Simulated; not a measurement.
**How the smallest direct gap on the k points sampled of corundum (α-Al2O3) moves with the method**

No measured value is used here.

```csv
level (code),value (eV),cell (Å³/atom)
LDA,6.19,8.48
BLYP,6.51,8.48
PBE,(withheld),8.48
PBEsol,6.15,8.48
revPBE,5.73,8.91
PBE-D3(BJ),(withheld),8.60
rVV10,5.73,8.81
r²SCAN,7.15,8.48
PBE0,(withheld),8.48
r²SCAN0,(withheld),8.48
Hartree–Fock,17.58,8.48
G0W0@PBE,9.18,8.49
```

Problem. What belongs in the gaps?

Solution. 
- PBE, value (eV): 6.25
- PBE-D3(BJ), value (eV): 6.07
- PBE0, value (eV): 8.87
- r²SCAN0, value (eV): 9.46

Computed values are for a static lattice.  Values are at the measured cell; revPBE at the level's own equilibrium cell; PBE-D3(BJ) at the level's own equilibrium cell; rVV10 at the level's own relaxed cell. Cutoffs and k meshes differ between the levels. The program's density-functional and Hartree–Fock values are scalar-relativistic unless marked +SOC, with PAW data made under PBE.
